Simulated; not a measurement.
Reaction: CH3F (fluoromethane, SMILES FC) → CH3 (SMILES [CH3], doublet) + F (doublet) (the C-F bond breaks)
Each species at its own B3LYP-D3(BJ)/def2-TZVP minimum.

Total energies in hartree. Radicals and triplets start from unrestricted determinants; spin-orbit coupling is neglected. Cores are frozen in correlated methods. No relativity.

| species | HF/cc-pVTZ | CCSD(T)/cc-pVTZ | HF/cc-pVQZ | CCSD(T)/cc-pVQZ | CCSDT(Q)/cc-pVTZ |
|---|---|---|---|---|---|
| 1: CH3F (SMILES CF) | -139.09412 | -139.55789 | -139.10577 | -139.60338 | -139.55864 |
| 2: CH3 (SMILES [CH3], doublet) | -39.57748 | -39.76098 | -39.58026 | -39.77245 | -39.76156 |
| 3: F (doublet) | -99.40552 | -99.62036 | -99.41377 | -99.65026 | -99.62061 |

Q: Work out the bond dissociation energy (enthalpy at 298 K, B3LYP-D3(BJ) rigid-rotor harmonic-oscillator terms) in kJ/mol: take Hartree-Fock from cc-pVQZ, extrapolate the CCSD(T) correlation energy as X^-3 (X = 3, 4), and add CCSDT(Q) - CCSD(T) in cc-pVTZ. The further terms named in the bracket sum to -0.00690 hartree. 1 hartree = 2625.5 kJ/mol.

A: 
Species 1: correlation (64·(-0.49761) - 27·(-0.46377))/37 = -0.52230; step -0.00075; E1 = -139.10577 + (-0.52230) + (-0.00075) = -139.62882
Species 2: correlation (64·(-0.19219) - 27·(-0.18350))/37 = -0.19853; step -0.00058; E2 = -39.58026 + (-0.19853) + (-0.00058) = -39.77937
Species 3: correlation (64·(-0.23649) - 27·(-0.21484))/37 = -0.25229; step -0.00025; E3 = -99.41377 + (-0.25229) + (-0.00025) = -99.66631
-1·E1 +1·E2 +1·E3 -0.00690 = 0.17624 hartree = 462.7 kJ/mol. From measured enthalpies of formation at 298 K: 110.5 kcal/mol (Active Thermochemical Tables 1.112 (ions: stationary electron), as tabulated in the package chemicals). The calculations leave out spin-orbit terms. The composite differs from it by +0.3 kJ/mol; core, relativistic and spin-orbit terms are not in it.
